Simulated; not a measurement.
The gradient vanishes at this geometry of chloromethane.

```xyz
5

C     -0.1498    -0.0076    -0.0041
Cl     1.6274     0.0828     0.0453
H     -0.4379    -0.6506    -0.8295
H     -0.4989    -0.4189     0.9375
H     -0.5408     0.9944    -0.1490
```
Charge 0, spin multiplicity 1.

Task: Minimum or saddle, according to r2SCANh/def2-TZVP, unrestricted?

Result: Minimum. Vibrational wavenumbers (cm⁻¹): 740, 1039, 1040, 1386, 1489, 1489, 3090, 3195, 3195. No other multiplicity that converged ends lower. At this point <S²> = 0.00.
